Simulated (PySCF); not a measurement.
**How the method moves the HOMO and LUMO of `CC(C)/C=C/F`**

Compound: C5H9F.
Structure used (PBE0-D3(BJ)/def2-SVP), in Å, numbered top down from 1:
```
atom  x, y, z in Å
C1    -0.8331    1.5039   -1.1769
C2    -0.4366    0.3996   -0.1969
C3    -1.5968   -0.5659    0.0452
C4     0.7766   -0.3359   -0.6866
C5     1.9364   -0.3793   -0.0405
F6     2.9953   -1.0395   -0.5087
H7    -0.0140    2.2246   -1.3182
H8    -1.0812    1.0806   -2.1641
H9    -1.7178    2.0527   -0.8178
H10   -0.1801    0.8743    0.7672
H11   -1.3290   -1.3338    0.7860
H12   -1.8771   -1.0827   -0.8874
H13   -2.4873   -0.0302    0.4097
H14    0.7010   -0.8712   -1.6406
H15    2.1359    0.1127    0.9178
```

Basis pcSseg-1 throughout (PySCF), one geometry. Geometry: PBE0-D3(BJ)/def2-SVP, one conformer, isolated molecule.

Problem. How do the orbital energies, the gap and the dipole change with the method?

Solution. 
```tsv
method	kind	HOMO (eV)	LUMO (eV)	gap (eV)	μ (D)	SCF cycles
BLYP	GGA	-5.81	-0.33	5.47	1.51	14
OPBE	GGA	-5.89	-0.30	5.59	1.50	15
B97-D	GGA	-5.92	-0.37	5.55	1.57	14
PBE	GGA	-5.95	-0.45	5.50	1.51	14
KT3	GGA	-5.98	-0.40	5.58	1.51	14
KT2	GGA	-6.00	-0.46	5.54	1.54	14
BP86	GGA	-6.06	-0.55	5.51	1.54	14
LDA	LDA	-6.15	-0.71	5.44	1.60	14
B97-2	global hybrid	-6.94	0.51	7.45	1.68	14
B3LYP	global hybrid	-6.97	0.32	7.29	1.66	14
PBE0	global hybrid	-7.20	0.57	7.77	1.68	14
mPW1PW91	global hybrid	-7.23	0.55	7.78	1.70	14
BHandHLYP	global hybrid	-8.29	1.71	10.00	1.83	12
CAM-B3LYP	range-separated hybrid	-8.55	1.74	10.29	1.71	12
wB97X-D	range-separated hybrid	-9.08	2.40	11.47	1.73	12
HF	Hartree–Fock	-9.88	4.30	14.17	1.99	11
LC-wPBE	range-separated hybrid	-9.91	2.95	12.86	1.71	12
```

The HOMO spans 4.11 eV, from BLYP down to LC-wPBE, and the gap runs from 5.44 eV (LDA) to 14.17 eV (HF). Over the methods BLYP (0 %), OPBE (0 %), B97-D (0 %), PBE (0 %), KT3 (0 %), KT2 (0 %), BP86 (0 %), LDA (0 %), B97-2 (21 %), B3LYP (20 %), PBE0 (25 %), mPW1PW91 (25 %), BHandHLYP (50 %), HF (100 %), a straight line through the gap against the share of exact exchange rises by 0.87 eV for each 10 % (correlation coefficient 1.000). The dipole ranges from 1.50 D (OPBE) to 1.99 D (HF). This basis has no diffuse functions.

Cost: 15 timed runs behind this (inputs of 15 atoms) took 5.7 to 25 s of wall time each (median 19 s), on one thread (processor not recorded). Among them: HF/pcSseg-1 NMR shielding, 5.7 s; BHandHLYP/pcSseg-1 NMR shielding, 14 s; wB97X-D/pcSseg-1 NMR shielding, 18 s; BLYP/pcSseg-1 NMR shielding, 20 s; KT2/pcSseg-1 NMR shielding, 20 s; LC-wPBE/pcSseg-1 NMR shielding, 25 s. The times give a sense of scale, and aren't a controlled comparison.
